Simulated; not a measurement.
Computed with an electronic-structure code on PBE0-D4/def2-TZVP structures; ΔE is electronic, products minus reactants. CCSD(T)/CBS is the MP2 limit (def2-TZVPP, def2-QZVPP) plus CCSD(T) − MP2 in def2-TZVPP, frozen cores. DFT in def2-TZVPP. B3LYP here is the variant with VWN-RPA as its local correlation; programs differ in this. One conformer a species, not always the lowest.

`Cc1cncs1` + `CCC(=O)O` → `CCC(=O)OC` + `c1cscn1`  (substitution at a C–C bond)

```tsv
level	ΔE (kJ/mol)	difference from CCSD(T)/CBS
BLYP-D4	49.8	-4.0
B97M-V	53.4	-0.4
r2SCAN0-D4	55.5	1.7
BHLYP-D4	51.1	-2.7
ωB97X-V	50.8	-3.0
PBE-QIDH	57.6	3.8
PBE	54.5	0.7
BLYP	47.1	-6.7
B3LYP	48.9	-4.9
r2SCAN0	55.0	1.2
BHLYP	48.9	-4.9
CAM-B3LYP	48.6	-5.2
HF/def2-SVP	47.5	-6.3
CCSD(T)/def2-SVP	54.8	1.0
SCS-MP2/def2-TZVPP	54.2	0.4
HF/def2-QZVPP	45.1	-8.7
CCSD(T)/CBS	53.8	0
```

Largest T1 diagnostic among the species: 0.015.

Leaving LDA and LC-ωPBE aside and taking each functional with its dispersion term where it has one, the values spread over 7.7 kJ/mol, from BLYP-D4 to PBE-QIDH. In def2-TZVPP, CCSD(T) changes the Hartree–Fock value by +6.9 kJ/mol (the triples alone add +0.1 kJ/mol) and MP2 changes it by +13.6 kJ/mol.

CCSD(T)/CBS has its own doubt, a few kJ/mol and more with outer-core shells, so smaller differences from it don't rank the levels.

Wall-clock times of runs on species here (8 to 14 atoms): BLYP-D4/def2-TZVPP single point (4 runs), 1.6 to 3.9 s each on 2 to 4 threads; PBE0-D4/def2-TZVP vibrational analysis (4 runs), 1.8 to 3.6 min each on 2 to 4 threads, plus one NVIDIA H100 GPU for one of the runs. The processor was Arm Neoverse V1 (where recorded). Some hosts and some GPUs were shared, so the times are rough. The program was a development build.
